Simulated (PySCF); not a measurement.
Lewis adducts of In(F)3. Gas-phase values, no solvent. One relaxed conformer stands for each flexible species; it need not be the lowest. Strings in code marks are SMILES.

Level of theory: PBE0-D4/def2-TZVP // PBE0-D4/def2-SVP run with PySCF. All candidates: neutral, multiplicity 1. Delta-SCF ions had no search for a lower state. 

```
Property                                   Value
--------------------------------------  --------
HOMO–LUMO gap                            6.57 eV
LUMO                                    -0.83 eV
vertical ionisation energy (Delta-SCF)   9.48 eV
```

Question: Which member has these values?
(A) [In(F)3(H2O)]
(B) `c1ccncc1`
(C) [In(F)3(CH3OH)]
(D) `[F][In]([F])[F]`

Answer: B, `c1ccncc1`. The others give `[F][In]([F])[F]`: 7.59 eV, -3.56 eV, 13.53 eV; [In(F)3(CH3OH)]: 7.72 eV, -2.34 eV, 12.19 eV; [In(F)3(H2O)]: 8.04 eV, -2.50 eV, 12.82 eV
